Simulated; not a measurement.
Input file for the program: R-CCSD(T)/aug-cc-pVQZ on CH2O (SMILES C=O).

Input:
```yaml
crystal:
  periodic: [false, false, false]
  atoms:
    - {symbol: C, position_ang: [-0.00200565, 0.57211036, 2.69855447]}
    - {symbol: O, position_ang: [-0.40590275, -0.54843074, 2.85925761]}
    - {symbol: H, position_ang: [1.07749534, 0.81204380, 2.69975026]}
    - {symbol: H, position_ang: [-0.68409175, 1.42763481, 2.54715467]}
basis:
  gaussian:
    orbitals: aug-cc-pVQZ
magnetization: {spin_polarized: false}
correlation: {method: ccsd_t, electrons: outside_noble_gas}
scf: {lower_state_search: off}
```

Program output:

```
WARN dft: RAYON_NUM_THREADS=1 ignored (pool sized by the plan → 1); use --threads N
Functional definition: HF
these checks for a lower state are left out or cut short: stability, starts, cluster_reference, orbital_swaps, neighbouring_geometries, increment
integrals: 1.65 GiB planned
1506 factors; integrals over basis functions are off by at most 7.2e-4 eV
mean field: 0.79 GiB planned
mean field evaluation 1: about -3097.9635 eV, gradient 3.2e1 eV
mean field evaluation 2: about -3097.9637 eV, gradient 3.2e1 eV
mean field evaluation 4: about -3099.9349 eV, gradient 2.3e0 eV
mean field evaluation 8: about -3099.9616 eV, gradient 1.4e-1 eV
mean field -3099.96172274 eV, -113.9214920810 hartree, gradient 7.5e-7 eV, S^2 0.000000; 0 other end points of the search recorded, 0 dependent functions left out
2 core orbitals not correlated
reference -3099.96172274 eV, -113.9214920810 hartree; 6, 6 occupied and 244, 244 virtual orbitals, 1506 factors
second order -11.62075513 eV of doubles, -0.00000000 eV of singles
coupled cluster: 1.97 GiB planned
cycle   1  -11.36738294 eV  change    2.5e-1 eV  update   8.2e-2
cycle   2  -11.68575215 eV  change   -3.2e-1 eV  update   2.7e-2
cycle   3  -11.77150719 eV  change   -8.6e-2 eV  update   1.3e-2
cycle   4  -11.76029342 eV  change    1.1e-2 eV  update   3.4e-3
cycle   5  -11.76052480 eV  change   -2.3e-4 eV  update   1.5e-3
cycle   6  -11.76136649 eV  change   -8.4e-4 eV  update   4.9e-4
cycle   7  -11.76122837 eV  change    1.4e-4 eV  update   1.8e-4
cycle   8  -11.76115973 eV  change    6.9e-5 eV  update   5.8e-5
cycle   9  -11.76117782 eV  change   -1.8e-5 eV  update   2.1e-5
cycle  10  -11.76118105 eV  change   -3.2e-6 eV  update   5.8e-6
perturbative correction -0.50637384 eV, -0.0186088955 hartree
Total energy: -3112.22927763 eV, -114.3723164080 hartree
Checks for a lower state left out: stability, starts, cluster_reference, orbital_swaps, neighbouring_geometries, increment
```

The calculation finished and met its thresholds.

Cost: roughly 11 core-minutes.
